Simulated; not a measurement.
A calculation on 1T (CdI2-type) ZrTe2 returned lattice constant a 4.009 Å, lattice parameter c 7.026 Å.

Task: Which level of theory produced these numbers?
(A) PBEsol+SOC
(B) PBE0
(C) PBE
(D) PBEsol

Result: B, PBE0

The others give: PBEsol+SOC 3.872 Å, 6.594 Å; PBE 3.971 Å, 7.050 Å; PBEsol 3.872 Å, 6.593 Å.

Unless a cell is named, each level is at its own relaxed cell (PBE 32.10, PBE0 32.60, PBEsol 28.53, PBEsol+SOC 28.54 Å³/atom).

Caveats: the cell comes from a level without a dispersion term, which matters for the spacing of layers, chains or molecules (PBEsol+SOC, PBE, PBEsol, PBE0); the relaxation could not lower the start's symmetry, so the cell can be a saddle point above a distorted one (PBEsol+SOC, PBE, PBEsol, PBE0). The program's density-functional and Hartree–Fock values are scalar-relativistic unless marked +SOC, with PAW data made under PBE.
